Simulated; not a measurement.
Input for the program: R-wB97M-V/def2-TZVPPD on CH6Si (SMILES C[SiH3]) with ghost functions, monomers drawn apart or pushed together. Files ending in .json are basis or fitting sets from the Basis Set Exchange.

Input:
```yaml
crystal:
  periodic: [false, false, false]
  atoms:
    - {symbol: C, position_ang: [1.25583177, -1.12878035, 6.15660125]}
    - {symbol: Si, position_ang: [-0.14746331, 0.11076886, 6.11806456]}
    - {symbol: H, position_ang: [2.12081237, -0.72010491, 6.68225877]}
    - {symbol: H, position_ang: [1.55858662, -1.38514739, 5.14120475]}
    - {symbol: H, position_ang: [0.95163600, -2.04393644, 6.66798871]}
    - {symbol: H, position_ang: [-0.56825279, 0.46657101, 7.49735511]}
    - {symbol: H, position_ang: [-1.33159246, -0.43883674, 5.41336100]}
    - {symbol: H, position_ang: [0.25835161, 1.36271080, 5.43354572]}
basis:
  gaussian:
    orbitals: def2-TZVPPD.json
    ghost_atoms:
      - {symbol: C, position_ang: [-0.68172058, 0.49251266, -0.30165832]}
      - {symbol: F, position_ang: [0.31605755, -0.27142533, 0.29945556]}
      - {symbol: H, position_ang: [-0.48880645, 0.53151060, -1.37406917]}
      - {symbol: H, position_ang: [-1.64547436, 0.02295301, -0.10493167]}
      - {symbol: H, position_ang: [-0.65735704, 1.49457292, 0.12639161]}
hamiltonian:
  xc: {name: wB97M-V}
scf: {lower_state_search: off}
```

The log:

```
WARN dft: RAYON_NUM_THREADS=1 ignored (pool sized by the plan → 1); use --threads N
Functional definition: wB97M-V
these checks for a lower state are left out or cut short: stability, starts, cluster_reference, orbital_swaps, neighbouring_geometries, increment
integrals: 0.30 GiB planned
1342 factors; their error is unknown
integrals: 0.34 GiB planned
448 factors; integrals over basis functions are off by at most 3.6e-5 eV
mean field: 1.66 GiB planned
mean field evaluation 1: about -9008.8746 eV, gradient 3.5e1 eV
mean field evaluation 2: about -9009.9491 eV, gradient 2.6e1 eV
mean field evaluation 4: about -9011.5237 eV, gradient 2.5e-1 eV
mean field evaluation 8: about -9011.5243 eV, gradient 4.3e-2 eV
mean field evaluation 16: about -9011.5243 eV, gradient 1.7e-6 eV
mean field -9011.52426596 eV, -331.1674085436 hartree, gradient 1.7e-6 eV, S^2 0.000000; 0 other end points of the search recorded, 0 dependent functions left out
reference -9011.52432029 eV, -331.1674105400 hartree; 13, 13 occupied and 302, 302 virtual orbitals, 1342 factors
Total energy: -9011.52432029 eV, -331.1674105400 hartree
Checks for a lower state left out: stability, starts, cluster_reference, orbital_swaps, neighbouring_geometries, increment
```

Self-consistency was reached.

Cost: around 10 core-seconds (rough).
